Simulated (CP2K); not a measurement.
# CH7BSi (SMILES B[SiH2]C): GFN0-xTB

Aim: the energy change on altering one bond length of CH7BSi at GFN0-xTB, from 2 runs. 

The results are computed with CP2K 2026.2.

1 further run of the same task is left out (it didn't finish).

## (1) The structure to begin with

CH7BSi: 10 atoms, total charge 0, spin state singlet. SMILES: `B[SiH2]C`. Geometry: relaxed at GFN2-xTB.

Bond lengths: B1–Si2 1.960 Å, Si2–C3 1.908 Å, B1–H4 1.170 Å, B1–H5 1.170 Å, Si2–H6 1.478 Å, Si2–H7 1.479 Å, C3–H8 1.087 Å, C3–H9 1.086 Å, C3–H10 1.087 Å. Some angles: B1–Si2–C3 113.4°, B1–Si2–H6 113.4°, B1–Si2–H7 113.1°, C3–Si2–H6 105.8°, C3–Si2–H7 105.8°, Si2–B1–H4 122.6°, Si2–B1–H5 120.9°, Si2–C3–H8 111.3°, Si2–C3–H9 111.8°, Si2–C3–H10 111.3°.

## (2) Energy and gradient at GFN0-xTB

Input file calc.inp:

```
&GLOBAL
    PROJECT calc
    RUN_TYPE ENERGY_FORCE
    PRINT_LEVEL MEDIUM
&END

&FORCE_EVAL
    METHOD QS
    &DFT
        CHARGE 0
        MULTIPLICITY 1
        &QS
            METHOD XTB
            EPS_DEFAULT 1.0E-10
            &XTB
                GFN_TYPE 0
                CHECK_ATOMIC_CHARGES F
            &END
        &END
        &POISSON
            PERIODIC NONE
            POISSON_SOLVER ANALYTIC
        &END
        &SCF
            SCF_GUESS ATOMIC
            EPS_SCF 1.0E-06
            MAX_SCF 150
            ADDED_MOS 4
            &DIAGONALIZATION
                ALGORITHM STANDARD
            &END
            &MIXING
                METHOD DIRECT_P_MIXING
                ALPHA 0.4
            &END
            &SMEAR ON
                METHOD FERMI_DIRAC
                ELECTRONIC_TEMPERATURE [K] 300
            &END
        &END
        &PRINT
            &MOMENTS
                PERIODIC F
                REFERENCE COM
                MAX_MOMENT 1
            &END
            &MO ON
                ENERGIES T
                OCCUPATION_NUMBERS T
                NDIGITS 6
                &EACH
                    QS_SCF 0
                &END
                ADD_LAST NUMERIC
            &END
            &HIRSHFELD OFF
            &END
        &END
    &END
    &SUBSYS
        # vacuum box
        &CELL
            ABC [angstrom] 11.3 11.4 11.4
            PERIODIC NONE
        &END
        &COORD
            B     -1.269670     0.479590    -1.245030
            Si     0.223490     0.676900     0.009260
            C      0.703610    -0.951290     0.880210
            H     -1.788410    -0.548980    -1.451590
            H     -1.688490     1.401930    -1.830910
            H     -0.044760     1.647610     1.091580
            H      1.460670     1.169920    -0.632910
            H      1.006220    -1.708340     0.161270
            H      1.528490    -0.810570     1.571900
            H     -0.131150    -1.356780     1.446210
        &END
        &TOPOLOGY
            &CENTER_COORDINATES
            &END
        &END
    &END
    # extra output
    &PRINT
        &FORCES ON
        &END
    &END
&END
```

On the command line:

```sh
$ OMP_NUM_THREADS=1 cp2k.psmp -i calc.inp > calc.out 2>&1
```

Output:

```text
CP2K| version string:                                       CP2K version 2026.2
[...]
 GLOBAL| Method name                                                        CP2K
[...]
 GLOBAL| Run type                                                   ENERGY_FORCE
[...]
                             - Atoms:                                         10
[...]
                             - Spherical basis functions:                     31
[...]
 Number of electrons:                                                         18
[...]
  Fermi energy:                                                -0.32491184585099
[...]
 TB_DIPOLE| Moment [Debye]         -1.70515987      -0.16567003      -1.44321401
 TB_DIPOLE| Derivative [a.u.]       0.00000000       0.00000000       0.00000000
[...]
 ENERGY| Total FORCE_EVAL ( QS ) energy [hartree]             -9.102953202329511
 FORCES| Atomic forces [hartree/bohr]
 FORCES|   Atom     x               y               z               |f|
 FORCES|      1  6.49365160E-03  8.56392684E-04  5.54433481E-03   8.58140828E-03
 FORCES|      2  1.63493267E-03 -2.33396844E-03  1.94141164E-03   3.44811437E-03
 FORCES|      3 -2.86442814E-03  6.96464692E-03 -4.43411022E-03   8.73914119E-03
 FORCES|      4 -5.13634392E-04 -5.76150220E-03  9.04922441E-04   5.85470857E-03
 FORCES|      5 -5.81666143E-04  5.67833162E-03 -1.86555300E-03   6.00517056E-03
 FORCES|      6  1.94840834E-03 -5.38486851E-03 -5.41401018E-03   7.88064782E-03
 FORCES|      7 -6.21567196E-03 -2.81357829E-03  4.01872010E-03   7.91839075E-03
 FORCES|      8  6.49427578E-04 -8.54072761E-04 -4.07199294E-03   4.21097648E-03
 FORCES|      9  3.43514856E-03  3.05143247E-03  2.19425275E-03   5.09178072E-03
 FORCES|     10 -3.98616811E-03  5.97186497E-04  1.18202458E-03   4.20039879E-03
 FORCES| Sum     2.51534904E-17  1.84964891E-16  6.39679282E-17
 FORCES| Total atomic force                                       1.97323604E-16
[...]
```

It took 0.42 s on 1 thread of Arm Neoverse N1, shared host; peak memory 0.14 GiB.

## (3) The distorted shape, same level

Input file gas.inp:

```
&FORCE_EVAL
  METHOD QS
  &DFT
    CHARGE 0
    MULTIPLICITY 1
    &QS
      METHOD XTB
      EPS_DEFAULT 1.0E-10
      &XTB
        GFN_TYPE 0
        CHECK_ATOMIC_CHARGES F
      &END XTB
    &END QS
    &POISSON
      PERIODIC NONE
      POISSON_SOLVER ANALYTIC
    &END POISSON
    &SCF
      SCF_GUESS ATOMIC
      EPS_SCF 1.0E-06
      MAX_SCF 150
      ADDED_MOS 4
      &DIAGONALIZATION
        ALGORITHM STANDARD
      &END DIAGONALIZATION
      &MIXING
        METHOD DIRECT_P_MIXING
        ALPHA 0.4
      &END MIXING
      &SMEAR ON
        METHOD FERMI_DIRAC
        ELECTRONIC_TEMPERATURE [K] 300
      &END SMEAR
    &END SCF
    &PRINT
      &MOMENTS
        PERIODIC F
        REFERENCE COM
        MAX_MOMENT 1
      &END MOMENTS
      &MO ON
        ENERGIES T
        OCCUPATION_NUMBERS T
        NDIGITS 6
        &EACH
          QS_SCF 0
        &END EACH
        ADD_LAST NUMERIC
      &END MO
      &HIRSHFELD OFF
      &END HIRSHFELD
    &END PRINT
  &END DFT
  &SUBSYS
    &CELL
      ABC [angstrom] 11.4 11.5 11.5
      PERIODIC NONE
    &END CELL
    &COORD
      B     -1.317685     0.642420    -1.332131
      Si     0.175475     0.839730    -0.077841
      C      0.703610    -0.951290     0.880210
      H     -1.836425    -0.386150    -1.538691
      H     -1.736505     1.564760    -1.918011
      H     -0.092775     1.810440     1.004479
      H      1.412655     1.332750    -0.720011
      H      1.006220    -1.708340     0.161270
      H      1.528490    -0.810570     1.571900
      H     -0.131150    -1.356780     1.446210
    &END COORD
    &TOPOLOGY
      &CENTER_COORDINATES
      &END CENTER_COORDINATES
    &END TOPOLOGY
  &END SUBSYS
  &PRINT
    &FORCES ON
    &END FORCES
  &END PRINT
&END FORCE_EVAL

&GLOBAL
  PROJECT_NAME gas
  RUN_TYPE ENERGY_FORCE
  PRINT_LEVEL MEDIUM
&END GLOBAL
```

On the command line:

```sh
$ OMP_NUM_THREADS=1 cp2k.psmp -i gas.inp -o gas.out
```

Output:

```text
CP2K| version string:                                       CP2K version 2026.2
[...]
 GLOBAL| Method name                                                        CP2K
[...]
 GLOBAL| Run type                                                   ENERGY_FORCE
[...]
                             - Atoms:                                         10
[...]
                             - Spherical basis functions:                     31
[...]
 Number of electrons:                                                         18
[...]
  Fermi energy:                                                -0.32529291038302
[...]
 TB_DIPOLE| Moment [Debye]         -2.04568699       0.94678349      -2.04892190
 TB_DIPOLE| Derivative [a.u.]       0.00000000       0.00000000       0.00000000
[...]
 ENERGY| Total FORCE_EVAL ( QS ) energy [hartree]             -9.093314040578964
 FORCES| Atomic forces [hartree/bohr]
 FORCES|   Atom     x               y               z               |f|
 FORCES|      1  6.64413235E-03 -6.55153303E-04  6.09779682E-03   9.04194927E-03
 FORCES|      2  5.74473202E-03 -1.82858346E-02  9.97666378E-03   2.16080428E-02
 FORCES|      3 -7.27548901E-03  2.44047904E-02 -1.31286986E-02   2.86511651E-02
 FORCES|      4 -7.39480186E-04 -5.75402640E-03  7.02114473E-04   5.84368167E-03
 FORCES|      5 -1.97773874E-04  5.71536205E-03 -1.55256764E-03   5.92578637E-03
 FORCES|      6  2.52477408E-03 -7.32590511E-03 -4.35066485E-03   8.88659972E-03
 FORCES|      7 -5.62438379E-03 -4.75834053E-03  5.04750734E-03   8.93044388E-03
 FORCES|      8  2.89179373E-04  5.82797475E-04 -4.65654456E-03   4.70177465E-03
 FORCES|      9  2.86482211E-03  4.08094834E-03  1.41215129E-03   5.18223083E-03
 FORCES|     10 -4.23051308E-03  1.99536170E-03  4.52241960E-04   4.69927995E-03
 FORCES| Sum     1.30104261E-17 -2.25514052E-17 -6.64615932E-17
 FORCES| Total atomic force                                       7.13791316E-17
[...]
```

Run time: 0.42 s. Hardware: 1 thread of Arm Neoverse N1, shared host; peak memory 0.14 GiB.

## (4) What came out

At GFN0-xTB:

| quantity | value |
| --- | --- |
| first shape: total energy | -9.10295 Eh |
| first shape: dipole moment (from atomic charges alone) | 2.24 D |
| first shape: HOMO energy | -10.52 eV |
| first shape: LUMO energy | -7.95 eV |
| first shape: HOMO–LUMO gap | 2.58 eV |
| first shape: dispersion energy | -5.63 kJ/mol |
| first shape: largest force on an atom | 0.449 eV/Å |
| distorted shape: total energy | -9.09331 Eh |
| distorted shape: dipole moment (from atomic charges alone) | 3.05 D |
| distorted shape: HOMO energy | -10.52 eV |
| distorted shape: LUMO energy | -7.96 eV |
| distorted shape: HOMO–LUMO gap | 2.57 eV |
| distorted shape: dispersion energy | -5.53 kJ/mol |
| distorted shape: largest force on an atom | 1.473 eV/Å |
| energy change with the Si2–C3 bond stretched from 1.908 to 2.099 Å | 0.262 eV |

With the Si2–C3 bond stretched from 1.908 to 2.099 Å the energy rises by 0.26 eV (6.0 kcal/mol). The first shape isn't relaxed at this level, so the change isn't measured from a minimum. The largest force (first shape) is 0.45 eV/Å: the shape isn't a stationary point for this species at this level. The dipole (first shape) comes from point charges on the atoms alone, without atomic dipoles, so it is partial. The dipole (distorted shape) comes from point charges on the atoms alone, without atomic dipoles, so it is partial.
